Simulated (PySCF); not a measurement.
**One shape, several levels: doublet C2H4O+**

Wanted: a comparison of 6 runs (UB3LYP/6-31G*, U-wB97M-V/def2-SVPD, U-wB97X/def2-SVPD, UB3LYP/def2-SVPD, UPBE/def2-SVPD, USVWN5/def2-SVPD) of doublet C2H4O+. The job is set up through a Python script.

The calculation is run with PySCF 2.14.0.

3 further runs of the same task are left out: 3 set aside as unsound or not needed. Runs told in other sessions of the task aren't counted.

**1. The structure to begin with**

The species is C2H4O+ (7 atoms), meant as a doublet with charge +1. As SMILES of the parent species, `CC=O`. The coordinates come from a GFN2-xTB relaxation. That shape belongs to the parent species and isn't relaxed for this state.

Bond lengths: C1–C2 1.499 Å, C2–O3 1.198 Å, C1–H4 1.089 Å, C1–H5 1.089 Å, C1–H6 1.085 Å, C2–H7 1.108 Å. Angles: C1–C2–O3 124.8°, C1–C2–H7 114.6°, O3–C2–H7 120.6°, C2–C1–H4 108.9°, C2–C1–H5 109.3°, C2–C1–H6 111.9°, H4–C1–H5 107.0°, H4–C1–H6 109.7°, H5–C1–H6 110.0°.

**2. A single-point energy at UB3LYP/6-31G(d) (spherical functions) (run 1)**

Contents of calc.py:

```python
from pyscf import gto, dft

mol = gto.M(
    atom='''
C       -0.508020       0.328100      -0.228290
C        0.673160      -0.419700       0.312500
O        1.208210      -1.341800      -0.233890
H       -1.346990      -0.359890      -0.325590
H       -0.276690       0.690390      -1.228750
H       -0.789060       1.158230       0.410870
H        1.039390      -0.055330       1.293150
''',
    spin=1,
    charge=1,
    verbose=3,
    max_memory=1860,
    basis='6-31g*',
)

mf = dft.UKS(mol)
mf.xc = 'b3lyp'
mf.conv_tol = 1e-10
mf.grids.level = 5
mf.kernel()
if not mf.converged:
    mf = mf.newton().run(mf.mo_coeff, mf.mo_occ)

e_tot = mf.e_tot
print('Final energy', e_tot)
```

On the command line:

```console
$ OMP_NUM_THREADS=1 python calc.py
```

The log of the run:

```text
<dir> SyntaxWarning: invalid escape sequence '\W'
  S = {(paw_set(r)[0], bool(re.search(r"spin_orbit\W+true|paw_fr", str((r.get("files") or {}).get("input") or "")) or re.search("(?i)spin.orbit\W+(value\W+)?(true|yes)|value\W+spin-orbit", json.dumps(r.get("inputs"), default=str)))) for r in records}

converged SCF energy = -153.457541201585  <S^2> = 0.75682873  2S+1 = 2.0068171
Final energy -153.45754120158517
```

Wall time 15 s (1 thread of Arm Neoverse V1, shared host); peak memory 0.3 GiB.

**3. The energy at U-wB97M-V/def2-SVPD (run 2)**

Contents of run.py:

```python
from pyscf import gto, dft

molecule = gto.Mole()
molecule.atom = '''
C       -0.508020       0.328100      -0.228290
C        0.673160      -0.419700       0.312500
O        1.208210      -1.341800      -0.233890
H       -1.346990      -0.359890      -0.325590
H       -0.276690       0.690390      -1.228750
H       -0.789060       1.158230       0.410870
H        1.039390      -0.055330       1.293150
'''
molecule.max_memory = 1860
molecule.verbose = 3
molecule.basis = 'def2-svpd'
molecule.spin = 1
molecule.charge = 1
molecule.build()

myscf = dft.UKS(molecule, xc='wb97m-v')
myscf.nlcgrids.level = 1
myscf.grids.level = 5
myscf.conv_tol = 1e-10
myscf.kernel()
if not myscf.converged:
    myscf = myscf.newton().run(myscf.mo_coeff, myscf.mo_occ)

energy = myscf.e_tot
print('E = %.10f Eh' % energy)
```

On the command line:

```console
$ OMP_NUM_THREADS=1 python run.py
```

The log of the run:

```text
<dir> SyntaxWarning: invalid escape sequence '\W'
  S = {(paw_set(r)[0], bool(re.search(r"spin_orbit\W+true|paw_fr", str((r.get("files") or {}).get("input") or "")) or re.search("(?i)spin.orbit\W+(value\W+)?(true|yes)|value\W+spin-orbit", json.dumps(r.get("inputs"), default=str)))) for r in records}

WARN: HOMO -0.317899127824399 >= LUMO -0.317899127824398

converged SCF energy = -153.276267480678  <S^2> = 0.75768638  2S+1 = 2.0076717
E = -153.2762674807 Eh
```

It took 2.2 min on 1 thread of Arm Neoverse V1, shared host; peak memory 0.53 GiB.

Runs 3 to 5 aren't shown in full; the table further down has their settings and results.

**4. The energy at USVWN5/def2-SVPD (run 6)**

Contents of job.py:

```python
from pyscf import gto, dft

mol = gto.Mole()
mol.atom = [
    ('C', (-0.508020, 0.328100, -0.228290)),
    ('C', (0.673160, -0.419700, 0.312500)),
    ('O', (1.208210, -1.341800, -0.233890)),
    ('H', (-1.346990, -0.359890, -0.325590)),
    ('H', (-0.276690, 0.690390, -1.228750)),
    ('H', (-0.789060, 1.158230, 0.410870)),
    ('H', (1.039390, -0.055330, 1.293150)),
]
mol.charge = 1
mol.max_memory = 1860
mol.spin = 1
mol.basis = 'def2-svpd'
mol.verbose = 3
mol.build()

mf = dft.UKS(mol)
mf.xc = 'svwn'
mf.grids.level = 5
mf.conv_tol = 1e-10
mf.kernel()
if not mf.converged:
    mf = mf.newton().run(mf.mo_coeff, mf.mo_occ)

energy = mf.e_tot
print(f'total energy: {energy:.8f} hartree')
```

On the command line:

```console
$ OMP_NUM_THREADS=1 python job.py
```

The log of the run:

```text
<dir> SyntaxWarning: invalid escape sequence '\W'
  S = {(paw_set(r)[0], bool(re.search(r"spin_orbit\W+true|paw_fr", str((r.get("files") or {}).get("input") or "")) or re.search("(?i)spin.orbit\W+(value\W+)?(true|yes)|value\W+spin-orbit", json.dumps(r.get("inputs"), default=str)))) for r in records}

converged SCF energy = -152.067907259254  <S^2> = 0.75331584  2S+1 = 2.0033131
total energy: -152.06790726 hartree
```

Run time: 20 s. Hardware: 1 thread of Arm Neoverse V1, shared host; peak memory 0.32 GiB.

**5. The series**

```
run                                level  nlc grid  energy (Eh)  HOMO energy (eV)  LUMO energy (eV)   ⟨S²⟩  wall time
  1  UB3LYP/6-31G* (spherical functions)         –  -153.457541            -17.32            -13.05  0.757       15 s
  2                  U-wB97M-V/def2-SVPD         1  -153.276267            -19.91            -10.54  0.758    2.2 min
  3                    U-wB97X/def2-SVPD         –  -153.304504            -20.15            -10.47  0.759       42 s
  4                     UB3LYP/def2-SVPD         –  -153.350580            -17.42            -13.18  0.757       33 s
  5                       UPBE/def2-SVPD         –  -153.168177            -15.90            -14.16  0.754       29 s
  6                     USVWN5/def2-SVPD         –  -152.067907            -15.85            -14.49  0.753       20 s
```

**6. Outcome**

```
                                 quantity          value
                      run 6: total energy  -152.06791 Eh
run 6: HOMO energy (highest over α and β)      -15.85 eV
 run 6: LUMO energy (lowest over α and β)      -14.49 eV
                              run 6: ⟨S²⟩          0.753
```

**Reading.** Totals of different functionals can't be ranked against each other. All runs together took 4.5 min, the longest 2.2 min.
